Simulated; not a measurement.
The gradient vanishes at this geometry of isobutane (point group C3v).

```xyz
14

C     -0.0255     1.3706    -0.4974
C      0.0294     0.1218     0.3865
C      1.2640    -0.7243     0.0647
C     -1.2524    -0.7040     0.2497
H      0.8802     1.9845    -0.3824
H     -0.1061     1.0896    -1.5601
H     -0.8946     1.9990    -0.2517
H      0.1094     0.4531     1.4378
H      2.1915    -0.1456     0.1894
H      1.2292    -1.0791    -0.9783
H      1.3260    -1.6088     0.7161
H     -1.2327    -1.5880     0.9044
H     -2.1423    -0.1106     0.5078
H     -1.3760    -1.0583    -0.7866
```
Charge 0, spin multiplicity 1.

Question: Is this stationary point a minimum or a saddle point for PBE-D3(BJ)/def2-TZVP, restricted as run? Give the evidence from the Hessian.

Answer: Minimum. Modes (cm⁻¹): 210, 252, 252, 353, 353, 416 (the lowest ones). The finite-difference Hessian keeps the D3 coordination weights fixed.
